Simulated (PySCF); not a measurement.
# One shape, several levels: [CH3]− (SMILES [CH3-])

Wanted: a comparison of 4 runs (B3LYP/SBKJC, MP2/SBKJC, BCCD(T)/SBKJC, QCISD(T)/SBKJC) of [CH3]−. The job is set up through a Python script.

The calculation is run with PySCF 2.14.0.

4 further runs of the same task are left out: 4 set aside as unsound or not needed.

**1. The structure to begin with**

[CH3]− has 4 atoms, charge -1, and is taken as a singlet. SMILES: `[CH3-]`. The C1–H2 distance was set to 1.719 Å, away from the relaxed value. At this shape a bond of the SMILES string is far longer than usual.

Bond lengths: C1–H3 1.147 Å, C1–H4 1.146 Å. Angles: H3–C1–H4 101.8°. A long bond or contact: C1–H2 1.719 Å.

**2. The energy at B3LYP/SBKJC (core potential) (run 1)**

The input, job.py:

```python
from pyscf import gto, dft

molecule = gto.M(
    atom='''
C     -0.319637    -0.721664     0.213743
H      0.142150     0.916260     0.459990
H     -0.940107    -0.648484    -0.747837
H      0.655783    -1.184124    -0.172167
''',
    ecp={'C': 'sbkjc'},
    basis='sbkjc',
    verbose=3,
    charge=-1,
    max_memory=1860,
)

myscf = dft.RKS(molecule)
myscf.xc = 'b3lyp'
myscf.conv_tol = 1e-10
myscf.grids.level = 5
myscf.kernel()
if not myscf.converged:
    myscf = myscf.newton().run(myscf.mo_coeff, myscf.mo_occ)

etot = myscf.e_tot
print('E(%s) = %.9f' % ('B3LYP', etot))
```

Command:

```
$ OMP_NUM_THREADS=1 python job.py
```

The log of the run:

```text
converged SCF energy = -7.2750768098296
E(B3LYP) = -7.275076810
```

It took 1.6 s on 1 thread of Arm Neoverse V1, shared host; peak memory 0.16 GiB.

**3. The energy at MP2/SBKJC (core potential) (run 2)**

The input, run.py:

```python
from pyscf import gto, mp

mol = gto.M(
    atom='''
C     -0.319637    -0.721664     0.213743
H      0.142150     0.916260     0.459990
H     -0.940107    -0.648484    -0.747837
H      0.655783    -1.184124    -0.172167
''',
    ecp={'C': 'sbkjc'},
    spin=0,
    verbose=3,
    max_memory=1860,
    basis='sbkjc',
    charge=-1,
)

myscf = mol.RHF()
myscf.conv_tol = 1e-10
myscf.kernel()
if not myscf.converged:
    myscf = myscf.newton().run(myscf.mo_coeff, myscf.mo_occ)

pt = mp.MP2(myscf).run()
e_tot = pt.e_tot
print('Final energy', e_tot)
```

Command:

```
$ OMP_NUM_THREADS=1 python run.py
```

The log of the run:

```text
converged SCF energy = -7.01296330339155
E(RMP2) = -7.10871296083624  E_corr = -0.0957496574446875
E(SCS-RMP2) = -7.11504403996283  E_corr = -0.102080736571282
Final energy -7.1087129608362405
```

Run time: 0.75 s. Hardware: 1 thread of Arm Neoverse V1, shared host; peak memory 0.12 GiB.

**4. The energy at BCCD(T)/SBKJC (core potential) (run 3)**

The input, run.py:

```python
from pyscf import gto, scf, cc
from pyscf.cc.bccd import bccd_kernel_

mol = gto.M(
    atom='''
C     -0.604026    -1.363747     0.403916
H      0.268625     1.731480     0.869255
H     -1.776545    -1.225457    -1.413207
H      1.239250    -2.237670    -0.325348
''',
    verbose=3,
    charge=-1,
    spin=0,
    basis='sbkjc',
    ecp={'C': 'sbkjc'},
    unit='bohr',
    max_memory=1860,
)

mf = scf.RHF(mol)
mf.conv_tol = 1e-10
mf.kernel()
if not mf.converged:
    mf = mf.newton().run(mf.mo_coeff, mf.mo_occ)

mycc = cc.CCSD(mf).run()
mycc = bccd_kernel_(mycc, diis=True)
e_t = mycc.ccsd_t()
e_final = mycc.e_tot + e_t
print('E = %.10f Eh' % e_final)
```

Command:

```
$ OMP_NUM_THREADS=1 python run.py
```

The log of the run:

```text
converged SCF energy = -7.01296335323938
E(CCSD) = -7.133745009844687  E_corr = -0.1207816566053116
BCCD loop starts.

[... 21 lines left out ...]
CCSD converged
[... 23 lines left out ...]
CCSD converged
[... 21 lines left out ...]
CCSD converged
[... 3 lines left out ...]
******** <class 'pyscf.cc.ccsd.CCSD'> ********
CC2 = 0
CCSD nocc = 4, nmo = 14
max_cycle = 50
direct = 0
conv_tol = 1e-07
conv_tol_normt = 1e-05
diis_space = 6
diis_start_cycle = 0
diis_start_energy_diff = 1e+09
Init E_corr(CCSD) = -0.12342199688538
cycle = 1  E_corr(CCSD) = -0.123420431331983  dE = 1.5655534e-06  norm(t1,t2) = 5.57988e-05
cycle = 2  E_corr(CCSD) = -0.123421243811112  dE = -8.12479129e-07  norm(t1,t2) = 6.59023e-06
cycle = 3  E_corr(CCSD) = -0.123421132971799  dE = 1.10839313e-07  norm(t1,t2) = 1.93978e-06
cycle = 4  E_corr(CCSD) = -0.12342117526306  dE = -4.2291261e-08  norm(t1,t2) = 8.48972e-07
CCSD converged
E(CCSD) = -7.133524634300006  E_corr = -0.1234211752630601
BCC iter:    3  E:      -7.133524634300  dE:   -5.484e-07  |t1|:    1.697e-06
CCSD(T) correction = -0.00302615944247074
E = -7.1365507937 Eh
```

Wall time 1.1 s (1 thread of Arm Neoverse V1, shared host); peak memory 0.12 GiB.

**5. The energy at QCISD(T)/SBKJC (core potential) (run 4)**

The input, job.py:

```python
from pyscf import gto, cc

mol = gto.M(
    atom='''
C       -0.319637      -0.721664       0.213743
H        0.142150       0.916260       0.459990
H       -0.940107      -0.648484      -0.747837
H        0.655783      -1.184124      -0.172167
''',
    verbose=3,
    max_memory=1860,
    charge=-1,
    ecp={'C': 'sbkjc'},
    basis='sbkjc',
)

calc0 = mol.RHF()
calc0.conv_tol = 1e-10
calc0.kernel()
if not calc0.converged:
    calc0 = calc0.newton().run(calc0.mo_coeff, calc0.mo_occ)

mycc = cc.QCISD(calc0)
mycc.kernel()
e_t = mycc.qcisd_t()
etot = mycc.e_tot + e_t
print('Final energy', etot)
```

Command:

```
$ OMP_NUM_THREADS=1 python job.py
```

The log of the run:

```text
converged SCF energy = -7.01296330339155
E(QCISD) = -7.134209564592814  E_corr = -0.1212462612012604
QCISD(T) correction = -0.0025037066966719
Final energy -7.136713271289485
```

Run time: 0.91 s. Hardware: 1 thread of Arm Neoverse V1, shared host; peak memory 0.12 GiB.

**6. All runs side by side**

```
run                            level  integration grid  frozen core orbitals  energy (Eh)  HOMO energy (eV)  LUMO energy (eV)  HOMO–LUMO gap (eV)  wall time
  1     B3LYP/SBKJC (core potential)                 5                     –    -7.275077              2.52              7.69                5.18      1.6 s
  2       MP2/SBKJC (core potential)                 –                     0    -7.108713             -1.00             11.64               12.64     0.75 s
  3   BCCD(T)/SBKJC (core potential)                 –                     0    -7.136551                 –                 –                   –      1.1 s
  4  QCISD(T)/SBKJC (core potential)                 –                     0    -7.136713             -1.00             11.64               12.64     0.91 s
```

**7. Summary of results**

| quantity | value |
| --- | --- |
| run 4: total energy | -7.13671 Eh |
| run 4: HOMO energy (Hartree–Fock orbitals) | -1.00 eV |
| run 4: LUMO energy (Hartree–Fock orbitals) | 11.64 eV |
| run 4: HOMO–LUMO gap (to an unbound level, set by the basis) | 12.64 eV |
| run 4: correlation energy | -123.7 mEh |
| run 4: (T) correction | -2.50 mEh |
| run 4: T1 diagnostic | 0.021 |

In run 1 the HOMO lies above zero, so the outermost electron may be held by the basis alone. All runs together took 4.4 s, the longest 1.6 s.
